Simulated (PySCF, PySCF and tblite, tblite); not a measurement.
# 3-pentanone (C₅H₁₀O): conformers and averaged spectra

Which conformers does 3-pentanone (C₅H₁₀O) (`CCC(=O)CC`) populate, and what do their averaged NMR parameters look like?

Programs: PySCF 2.14.0 with density-fitted response routines of our own, and tblite 0.8.0. All values are computed, except where a source is named. Atoms count from 0 throughout.

## (1) The starting structure

16 atoms, charge 0, multiplicity 1; geometry from: MMFF94s geometry.

Bonds of the start (Å): C0–C1 1.53, C0–H6 1.10, C0–H7 1.10, C0–H8 1.09, C1–C2 1.52, C1–H10 1.11, C1–H9 1.11, C2–C4 1.52, C2–O3 1.20, C4–C5 1.53, C4–H11 1.11, C4–H12 1.11, C5–H13 1.10, C5–H14 1.09, C5–H15 1.10.

## (2) GFN2-xTB relaxation, conformer 1

What the job is given:

```
{"job": {"xc": "GFN2-xTB", "basis": "xTB", "kind": "relax"}, "charge": 0, "multiplicity": 1}
C     -2.454300    -0.348400     0.585600
C     -1.284100    -0.329900    -0.398900
C      0.008200     0.112200     0.269300
O      0.045100     0.567200     1.382400
C      1.249900    -0.069900    -0.589400
C      2.474900     0.600200     0.034400
H     -2.264400    -1.071600     1.397000
H     -2.585800     0.647600     1.041100
H     -3.372500    -0.629700     0.063400
H     -1.492200     0.380300    -1.223900
H     -1.133400    -1.326900    -0.855200
H      1.424400    -1.159000    -0.695700
H      1.050800     0.330100    -1.601800
H      2.316200     1.688300     0.122400
H      3.354400     0.416100    -0.587900
H      2.655400     0.199400     1.045900
```

The run is started by

```bash
$ OMP_NUM_THREADS=1 python ens_run.py task.json out
```

The driver reads the study from task.json and runs its stages one after another.

The log of the run:

```text
step      E/eV     max force
  0    -540.40130    0.534
  1    -540.42399    0.259
  2    -540.43458    0.188
  3    -540.43572    0.269
  4    -540.43641    0.057
  5    -540.43663    0.066
  6    -540.43695    0.038
  7    -540.43707    0.030
  8    -540.43716    0.018
  9    -540.43719    0.016
 10    -540.43723    0.020
 11    -540.43727    0.023
 12    -540.43731    0.017
 13    -540.43734    0.017
 14    -540.43737    0.016
 15    -540.43740    0.015
 16    -540.43742    0.012
 17    -540.43743    0.008
 18    -540.43744    0.007
 19    -540.43744    0.007
 20    -540.43745    0.007
 21    -540.43746    0.008
 22    -540.43747    0.009
 23    -540.43749    0.010
 24    -540.43751    0.014
 25    -540.43753    0.010
 26    -540.43753    0.008
 27    -540.43754    0.009
 28    -540.43755    0.009
 29    -540.43755    0.009
 30    -540.43756    0.004
 31    -540.43756    0.002
```

The energy fell by 0.036 eV, and the atoms moved 0.02 Å (root mean square).

GFN2-xTB relaxation, conformer 2:

What the job is given:

```
{"job": {"xc": "GFN2-xTB", "basis": "xTB", "kind": "relax"}, "charge": 0, "multiplicity": 1}
C      2.397300     0.203800     0.474400
C      1.002700    -0.315600     0.118500
C      0.107100     0.753500    -0.433900
O      0.437600     1.944800    -0.526300
C     -1.284200     0.316900    -0.871800
C     -2.237400     0.236200     0.296400
H      3.016900    -0.596000     0.864600
H      2.889000     0.630900    -0.403000
H      2.334900     0.991600     1.234300
H      0.534800    -0.735500     1.030700
H      1.097400    -1.117600    -0.620000
H     -1.657700     1.037800    -1.613100
H     -1.211600    -0.645700    -1.379400
H     -3.233500    -0.033100    -0.041800
H     -2.294400     1.205300     0.824900
H     -1.906500    -0.515400     1.034300
```

The log of the run:

```text
step      E/eV     max force
  0    -540.34072    2.521
  1    -540.36070    3.153
  2    -540.41280    0.344
  3    -540.41544    0.141
  4    -540.41840    0.185
  5    -540.41925    0.138
  6    -540.41992    0.067
  7    -540.42039    0.086
  8    -540.42083    0.080
  9    -540.42110    0.046
 10    -540.42133    0.038
 11    -540.42133    0.037
 12    -540.42143    0.029
 13    -540.42164    0.058
 14    -540.42171    0.033
 15    -540.42185    0.070
 16    -540.42201    0.073
 17    -540.42211    0.037
 18    -540.42219    0.022
 19    -540.42230    0.055
 20    -540.42243    0.079
 21    -540.42254    0.060
 22    -540.42260    0.021
 23    -540.42265    0.027
 24    -540.42269    0.041
 25    -540.42273    0.036
 26    -540.42278    0.018
 27    -540.42283    0.022
 28    -540.42290    0.046
 29    -540.42299    0.057
 30    -540.42308    0.041
 31    -540.42315    0.017
 32    -540.42321    0.027
 33    -540.42325    0.035
 34    -540.42329    0.026
 35    -540.42332    0.017
 36    -540.42336    0.028
 37    -540.42343    0.052
 38    -540.42353    0.070
 39    -540.42367    0.062
 40    -540.42381    0.037
 41    -540.42397    0.049
 42    -540.42417    0.081
 43    -540.42440    0.086
 44    -540.42463    0.064
 45    -540.42483    0.034
 46    -540.42501    0.064
 47    -540.42519    0.078
 48    -540.42536    0.055
 49    -540.42547    0.022
 50    -540.42554    0.027
 51    -540.42559    0.035
 52    -540.42563    0.028
 53    -540.42567    0.013
 54    -540.42570    0.028
 55    -540.42574    0.036
 56    -540.42579    0.036
 57    -540.42584    0.023
 58    -540.42589    0.028
 59    -540.42595    0.052
 60    -540.42605    0.060
 61    -540.42616    0.047
 62    -540.42627    0.033
 63    -540.42645    0.075
 64    -540.42675    0.140
 65    -540.42728    0.192
 66    -540.42795    0.181
 67    -540.42855    0.085
 68    -540.42885    0.043
 69    -540.42879    0.103
 70    -540.42910    0.081
 71    -540.42920    0.048
 72    -540.42935    0.037
 73    -540.42941    0.030
 74    -540.42948    0.022
 75    -540.42961    0.017
 76    -540.42967    0.018
 77    -540.42971    0.012
 78    -540.42973    0.009
 79    -540.42974    0.008
 80    -540.42974    0.008
 81    -540.42976    0.009
 82    -540.42977    0.012
 83    -540.42979    0.013
 84    -540.42980    0.013
 85    -540.42982    0.010
 86    -540.42983    0.009
 87    -540.42984    0.008
 88    -540.42985    0.005
 89    -540.42985    0.005
 90    -540.42986    0.004
```

Relaxing gained 0.089 eV and moved the atoms by 0.23 Å on average (rms).

## (3) GFN2-xTB relaxation, conformer 3

What the job is given:

```
{"job": {"xc": "GFN2-xTB", "basis": "xTB", "kind": "relax"}, "charge": 0, "multiplicity": 1}
C      2.210800     0.275500    -0.238400
C      1.013000     0.393300     0.691800
C      0.038100    -0.733100     0.455700
O      0.070200    -1.766800     1.094500
C     -1.014700    -0.520500    -0.617000
C     -2.227700     0.205200    -0.070400
H      2.929000     1.073600    -0.034600
H      2.711400    -0.682800    -0.117900
H      1.894100     0.363100    -1.281700
H      0.510000     1.352100     0.587500
H      1.348300     0.325400     1.741700
H     -0.575000     0.037400    -1.453100
H     -1.310200    -1.497600    -1.007400
H     -2.981300     0.325800    -0.845600
H     -1.956400     1.208300     0.306000
H     -2.667100    -0.350000     0.777400
```

The log of the run:

```text
step      E/eV     max force
  0    -540.37090    0.950
  1    -540.39285    1.036
  2    -540.40029    0.350
  3    -540.40347    0.153
  4    -540.40630    0.094
  5    -540.40781    0.085
  6    -540.40844    0.056
  7    -540.40896    0.049
  8    -540.40946    0.052
  9    -540.40988    0.049
 10    -540.41020    0.043
 11    -540.41049    0.040
 12    -540.41049    0.040
 13    -540.41063    0.032
 14    -540.41106    0.045
 15    -540.41120    0.052
 16    -540.41134    0.038
 17    -540.41162    0.032
 18    -540.41182    0.037
 19    -540.41204    0.045
 20    -540.41224    0.034
 21    -540.41248    0.045
 22    -540.41269    0.039
 23    -540.41286    0.035
 24    -540.41296    0.028
 25    -540.41301    0.014
 26    -540.41304    0.009
 27    -540.41305    0.009
 28    -540.41306    0.009
 29    -540.41307    0.012
 30    -540.41308    0.012
 31    -540.41310    0.009
 32    -540.41310    0.009
 33    -540.41311    0.008
 34    -540.41312    0.010
 35    -540.41313    0.014
 36    -540.41315    0.014
 37    -540.41316    0.010
 38    -540.41317    0.006
 39    -540.41317    0.006
 40    -540.41318    0.005
 41    -540.41318    0.007
 42    -540.41319    0.008
 43    -540.41321    0.013
 44    -540.41323    0.017
 45    -540.41325    0.017
 46    -540.41328    0.013
 47    -540.41330    0.014
 48    -540.41333    0.015
 49    -540.41334    0.011
 50    -540.41335    0.005
 51    -540.41336    0.004
 52    -540.41336    0.004
```

Gain 0.042 eV; displacement 0.04 Å root mean square.

**GFN2-xTB relaxation, conformer 4**

What the job is given:

```
{"job": {"xc": "GFN2-xTB", "basis": "xTB", "kind": "relax"}, "charge": 0, "multiplicity": 1}
C      1.722100     0.582600    -0.791200
C      1.236900    -0.005300     0.511900
C      0.163400    -1.051700     0.328400
O      0.325500    -2.206100     0.679900
C     -1.150000    -0.628900    -0.319100
C     -1.872200     0.447600     0.461900
H      0.928500     1.187900    -1.264500
H      2.582900     1.242000    -0.619100
H      2.010400    -0.202000    -1.495300
H      0.874600     0.767400     1.203800
H      2.084200    -0.500400     1.018200
H     -0.953300    -0.299400    -1.348500
H     -1.796400    -1.511300    -0.386300
H     -1.994600     0.146500     1.506300
H     -2.858100     0.649300     0.036300
H     -1.311500     1.390600     0.466900
```

The log of the run:

```text
step      E/eV     max force
  0    -540.35850    0.959
  1    -540.38281    1.068
  2    -540.39006    0.368
  3    -540.39292    0.126
  4    -540.39483    0.105
  5    -540.39650    0.135
  6    -540.39723    0.090
  7    -540.39790    0.056
  8    -540.39849    0.081
  9    -540.39898    0.064
 10    -540.39933    0.046
 11    -540.39963    0.042
 12    -540.39992    0.048
 13    -540.40017    0.040
 14    -540.40017    0.040
 15    -540.40025    0.052
 16    -540.40037    0.028
 17    -540.40047    0.019
 18    -540.40054    0.018
 19    -540.40060    0.018
 20    -540.40067    0.022
 21    -540.40076    0.024
 22    -540.40086    0.022
 23    -540.40096    0.027
 24    -540.40105    0.032
 25    -540.40116    0.032
 26    -540.40129    0.031
 27    -540.40141    0.028
 28    -540.40150    0.022
 29    -540.40156    0.019
 30    -540.40160    0.014
 31    -540.40163    0.012
 32    -540.40165    0.012
 33    -540.40167    0.015
 34    -540.40169    0.017
 35    -540.40172    0.017
 36    -540.40178    0.021
 37    -540.40184    0.024
 38    -540.40191    0.020
 39    -540.40199    0.024
 40    -540.40208    0.025
 41    -540.40219    0.030
 42    -540.40236    0.035
 43    -540.40260    0.037
 44    -540.40284    0.034
 45    -540.40305    0.035
 46    -540.40324    0.031
 47    -540.40342    0.032
 48    -540.40364    0.037
 49    -540.40386    0.034
 50    -540.40402    0.025
 51    -540.40412    0.021
 52    -540.40420    0.020
 53    -540.40428    0.019
 54    -540.40434    0.020
 55    -540.40439    0.022
 56    -540.40444    0.024
 57    -540.40450    0.022
 58    -540.40457    0.022
 59    -540.40462    0.016
 60    -540.40466    0.012
 61    -540.40468    0.012
 62    -540.40473    0.023
 63    -540.40482    0.033
 64    -540.40493    0.042
 65    -540.40505    0.027
 66    -540.40514    0.021
 67    -540.40522    0.021
 68    -540.40532    0.029
 69    -540.40542    0.027
 70    -540.40551    0.020
 71    -540.40558    0.021
 72    -540.40564    0.017
 73    -540.40569    0.014
 74    -540.40572    0.009
 75    -540.40572    0.004
```

Relaxing gained 0.047 eV and moved the atoms by 0.13 Å on average (rms).

## (4) DFT optimisation, start 1: PBE0-D3(BJ)/def2-SVP

What the job is given:

```
{"job": {"kind": "geom", "xc": "PBE0", "basis": "def2-SVP", "d3": "d3bj", "grid": 1, "maxiter": 40}, "charge": 0, "multiplicity": 1}
C     -2.454996    -0.352159     0.576609
C     -1.279664    -0.326169    -0.391457
C      0.008631     0.115272     0.277835
O      0.164386     0.103070     1.470737
C      1.082961     0.573716    -0.690735
C      2.468214     0.578701    -0.058078
H     -2.270528    -1.068331     1.373359
H     -2.586463     0.627185     1.029093
H     -3.370586    -0.629025     0.059958
H     -1.481030     0.375895    -1.205415
H     -1.125392    -1.309110    -0.841650
H      1.064373    -0.108670    -1.545100
H      0.822434     1.566775    -1.063095
H      2.498344     1.274836     0.776319
H      3.220834     0.870036    -0.786490
H      2.707825    -0.411071     0.321507
```

The log of the run:

```text
step      E/eV     max force
  0     -7381.67528   1.1053
  1     -7381.74525   0.1595
  2     -7381.74633   0.0314
  3     -7381.74656   0.0346
  4     -7381.74672   0.0348
  5     -7381.74676   0.0352
  6     -7381.74661   0.0207
```

It took 72 s on 1 thread of Arm Neoverse V1, shared host; peak memory 0.48 GiB.

Gain 0.071 eV; displacement 0.15 Å root mean square.

## (5) DFT optimisation, start 2: PBE0-D3(BJ)/def2-SVP

What the job is given:

```
{"job": {"kind": "geom", "xc": "PBE0", "basis": "def2-SVP", "d3": "d3bj", "grid": 1, "maxiter": 40}, "charge": 0, "multiplicity": 1}
C      2.317652     0.215429     0.573576
C      1.039292    -0.351943    -0.027740
C      0.109179     0.726772    -0.539879
O      0.437861     1.878840    -0.659342
C     -1.289299     0.245041    -0.875670
C     -2.168860     0.335969     0.373736
H      2.986527    -0.585523     0.878446
H      2.824602     0.842205    -0.155263
H      2.085344     0.828186     1.440997
H      0.503205    -0.963276     0.701162
H      1.277826    -0.997198    -0.878594
H     -1.705319     0.889905    -1.651060
H     -1.260952    -0.783814    -1.236349
H     -3.187289     0.037986     0.136907
H     -2.183330     1.357290     0.746334
H     -1.794038    -0.314013     1.161329
```

The log of the run:

```text
step      E/eV     max force
  0     -7381.63034   1.0364
  1     -7381.67571   0.3782
  2     -7381.67651   0.1789
  3     -7381.67801   0.1313
  4     -7381.67843   0.1057
  5     -7381.67874   0.0637
  6     -7381.67906   0.1301
  7     -7381.67920   0.1346
  8     -7381.67957   0.2853
  9     -7381.67698   0.9639
 10     -7381.68206   0.1941
 11     -7381.68522   0.3064
 12     -7381.68794   0.1367
 13     -7381.69062   0.4376
 14     -7381.65785   1.3121
 15     -7381.69729   0.3520
 16     -7381.69988   0.2342
 17     -7381.70790   0.2377
 18     -7381.71265   0.4537
 19     -7381.71739   0.4864
 20     -7381.66803   1.9776
 21     -7381.72256   0.1786
 22     -7381.72496   0.3908
 23     -7381.72941   0.0744
 24     -7381.73220   0.2120
 25     -7381.73538   0.4317
 26     -7381.73717   0.1986
 27     -7381.74023   0.1380
 28     -7381.74151   0.1361
 29     -7381.74226   0.1133
 30     -7381.74302   0.1199
 31     -7381.74328   0.1809
 32     -7381.74436   0.1281
 33     -7381.74367   0.1548
 34     -7381.74559   0.0573
 35     -7381.74578   0.0752
 36     -7381.74616   0.0643
 37     -7381.74629   0.0715
 38     -7381.74634   0.0277
 39     -7381.74640   0.0195
```

Run time: 5.9 min. Hardware: 1 thread of Arm Neoverse V1, shared host; peak memory 0.49 GiB.

The energy fell by 0.116 eV, and the atoms moved 0.85 Å (root mean square).

## (6) DFT optimisation, start 3: PBE0-D3(BJ)/def2-SVP

What the job is given:

```
{"job": {"kind": "geom", "xc": "PBE0", "basis": "def2-SVP", "d3": "d3bj", "grid": 1, "maxiter": 40}, "charge": 0, "multiplicity": 1}
C      2.183637     0.268377    -0.242188
C      0.989105     0.400091     0.706149
C      0.030259    -0.746299     0.464540
O      0.072912    -1.768075     1.101276
C     -0.986139    -0.518090    -0.634062
C     -2.203108     0.207442    -0.054295
H      2.894526     1.070778    -0.060505
H      2.685555    -0.682912    -0.083001
H      1.863202     0.319957    -1.280428
H      0.488010     1.353560     0.536619
H      1.342736     0.354211     1.737178
H     -0.549348     0.079181    -1.435079
H     -1.300479    -1.484135    -1.031830
H     -2.953078     0.354003    -0.827710
H     -1.922871     1.180393     0.343344
H     -2.642518    -0.379538     0.748580
```

The log of the run:

```text
step      E/eV     max force
  0     -7381.54653   0.5908
  1     -7381.58459   0.1486
  2     -7381.58557   0.0550
  3     -7381.58578   0.0449
  4     -7381.58594   0.0116
```

It took 46 s on 1 thread of Arm Neoverse V1, shared host; peak memory 0.49 GiB.

Relaxing gained 0.039 eV and moved the atoms by 0.06 Å on average (rms).

## (7) DFT optimisation, start 4: PBE0-D3(BJ)/def2-SVP

What the job is given:

```
{"job": {"kind": "geom", "xc": "PBE0", "basis": "def2-SVP", "d3": "d3bj", "grid": 1, "maxiter": 40}, "charge": 0, "multiplicity": 1}
C      1.615783     0.643753    -0.759779
C      1.238657    -0.070733     0.536566
C      0.165955    -1.123733     0.349598
O      0.335111    -2.264996     0.700659
C     -1.127477    -0.679581    -0.301670
C     -1.787200     0.504972     0.401348
H      0.787192     1.230359    -1.147540
H      2.452055     1.315367    -0.579143
H      1.915999    -0.078240    -1.515960
H      0.879756     0.656425     1.268434
H      2.117661    -0.565234     0.954766
H     -0.912466    -0.418670    -1.340334
H     -1.807224    -1.533920    -0.302421
H     -1.950664     0.278847     1.452552
H     -2.751960     0.711919    -0.056145
H     -1.178776     1.402409     0.328801
```

The log of the run:

```text
step      E/eV     max force
  0     -7381.56124   0.6291
  1     -7381.59728   0.1334
  2     -7381.59780   0.0289
  3     -7381.59809   0.0128
```

Wall time 30 s (1 thread of Arm Neoverse V1, shared host); peak memory 0.5 GiB.

Relaxing gained 0.037 eV and moved the atoms by 0.04 Å on average (rms).

## (8) Shieldings, conformer 1: WP04/pcSseg-1 in chloroform

What the job is given:

```
{"job": {"xc": "WP04", "basis": "pcSseg-1", "solvent": "chloroform", "kind": "nmr", "pop": true}, "charge": 0, "multiplicity": 1}
C     -2.454650    -0.382083     0.605271
C     -1.336232    -0.207194    -0.402068
C      0.000601     0.122980     0.229934
O      0.154950     0.117501     1.428408
C      1.133990     0.459623    -0.718009
C      2.476428     0.601195    -0.029810
H     -2.200584    -1.162769     1.336921
H     -2.622429     0.545839     1.171981
H     -3.396260    -0.659590     0.108972
H     -1.570350     0.576610    -1.144406
H     -1.189912    -1.125555    -1.000600
H      1.158727    -0.306639    -1.513048
H      0.850584     1.393946    -1.237405
H      2.430555     1.365165     0.759689
H      3.262058     0.883707    -0.746082
H      2.771866    -0.341785     0.453648
```

The log of the run:

```text
coarse grid: 12720 points
cycle   1  E = -278.0562166977  dE =  4.753e-01  |g| = 1.142e+00  |ddm| = 3.459e+00
cycle   2  E = -277.3269621032  dE =  7.293e-01  |g| = 2.172e+00  |ddm| = 3.021e+00
cycle   3  E = -278.2807972050  dE = -9.538e-01  |g| = 3.687e-01  |ddm| = 2.541e+00
cycle   4  E = -278.3102531889  dE = -2.946e-02  |g| = 9.446e-02  |ddm| = 3.214e-01
cycle   5  E = -278.3123632073  dE = -2.110e-03  |g| = 1.695e-02  |ddm| = 7.318e-02
cycle   6  E = -278.3124210892  dE = -5.788e-05  |g| = 6.143e-03  |ddm| = 1.735e-02
cycle   7  E = -278.3124295215  dE = -8.432e-06  |g| = 1.083e-03  |ddm| = 6.444e-03
final grid: 120968 points
cycle   8  E = -278.3820092732  dE = -4.544e-05  |g| = 1.204e-02  |ddm| = 3.294e-02
cycle   9  E = -278.3819320231  dE =  7.725e-05  |g| = 2.339e-02  |ddm| = 2.321e-02
cycle  10  E = -278.3820381581  dE = -1.061e-04  |g| = 3.507e-03  |ddm| = 1.659e-02
cycle  11  E = -278.3820406876  dE = -2.529e-06  |g| = 1.526e-04  |ddm| = 2.330e-03
cycle  12  E = -278.3820406909  dE = -3.257e-09  |g| = 9.984e-05  |ddm| = 2.517e-04
cycle  13  E = -278.3820406933  dE = -2.415e-09  |g| = 1.531e-05  |ddm| = 9.931e-05
cycle  14  E = -278.3820406933  dE = -5.321e-11  |g| = 2.254e-06  |ddm| = 1.396e-05
converged SCF energy = -278.3820406933

GIAO shielding tensors (ppm)
atom      isotropic    diamagn.    paramagn.     s11        s22        s33       span
  0 C      161.381     245.551     -84.170    156.767    158.814    168.562     11.795
  1 C      133.424     255.006    -121.582    112.073    123.016    165.181     53.108
  2 C      -49.071     255.311    -304.382   -128.115   -104.328     85.231    213.347
  3 O     -272.537     407.424    -679.962   -814.046   -387.792    384.226   1198.272
  4 C      133.483     255.040    -121.557    112.251    123.038    165.160     52.909
  5 C      161.401     245.611     -84.210    156.699    158.874    168.631     11.933
  6 H       30.268      30.217       0.052     26.548     28.647     35.611      9.063
  7 H       30.574      29.731       0.843     27.137     28.479     36.107      8.970
  8 H       30.689      26.778       3.911     26.524     28.564     36.979     10.455
  9 H       29.078      32.438      -3.360     25.086     29.650     32.499      7.413
 10 H       29.261      32.613      -3.352     25.328     29.727     32.726      7.398
 11 H       29.080      32.871      -3.791     25.076     29.639     32.525      7.449
 12 H       29.265      32.081      -2.816     25.352     29.712     32.731      7.379
 13 H       30.252      29.916       0.336     26.511     28.646     35.597      9.086
 14 H       30.688      26.768       3.920     26.525     28.558     36.981     10.456
 15 H       30.593      30.146       0.447     27.158     28.497     36.125      8.967
```

Wall time 20 s (1 thread of Arm Neoverse V1, shared host); peak memory 0.9 GiB.

Key values: HOMO -8.37 eV, LUMO -2.56 eV; dipole 3.54 D.

## (9) Single-point energy, conformer 1: B3LYP/def2-TZVP in chloroform

Changed since step 8:

```diff
@@ -1,2 +1,2 @@
-{"job": {"xc": "WP04", "basis": "pcSseg-1", "solvent": "chloroform", "kind": "nmr", "pop": true}, "charge": 0, "multiplicity": 1}
+{"job": {"xc": "B3LYP", "basis": "def2-TZVP", "solvent": "chloroform", "kind": "sp"}, "charge": 0, "multiplicity": 1}
 C     -2.454650    -0.382083     0.605271
```

The log of the run:

```text
coarse grid: 12720 points
cycle   1  E = -271.7496990569  dE =  5.066e-01  |g| = 8.866e-01  |ddm| = 2.788e+00
cycle   2  E = -271.3240976204  dE =  4.256e-01  |g| = 1.727e+00  |ddm| = 4.226e+00
cycle   3  E = -271.8956439853  dE = -5.715e-01  |g| = 2.202e-01  |ddm| = 3.685e+00
cycle   4  E = -271.9060424461  dE = -1.040e-02  |g| = 6.348e-02  |ddm| = 1.743e-01
cycle   5  E = -271.9069579054  dE = -9.155e-04  |g| = 8.817e-03  |ddm| = 4.219e-02
cycle   6  E = -271.9069734152  dE = -1.551e-05  |g| = 2.968e-03  |ddm| = 7.477e-03
cycle   7  E = -271.9069753005  dE = -1.885e-06  |g| = 7.430e-04  |ddm| = 4.684e-03
final grid: 120968 points
cycle   8  E = -271.9003695562  dE = -6.520e-05  |g| = 7.177e-03  |ddm| = 6.537e-02
cycle   9  E = -271.9003549482  dE =  1.461e-05  |g| = 1.114e-02  |ddm| = 1.097e-02
cycle  10  E = -271.9003804654  dE = -2.552e-05  |g| = 2.321e-03  |ddm| = 7.770e-03
cycle  11  E = -271.9003814276  dE = -9.622e-07  |g| = 2.081e-04  |ddm| = 2.158e-03
cycle  12  E = -271.9003814364  dE = -8.855e-09  |g| = 6.350e-05  |ddm| = 1.903e-04
cycle  13  E = -271.9003814373  dE = -8.462e-10  |g| = 1.997e-05  |ddm| = 7.757e-05
converged SCF energy = -271.9003814373
```

It took 17 s on 1 thread of Arm Neoverse V1, shared host; peak memory 0.93 GiB.

Key values: HOMO -6.96 eV, LUMO -0.50 eV; dipole 3.51 D.

(Continued in part 2 of 3.)
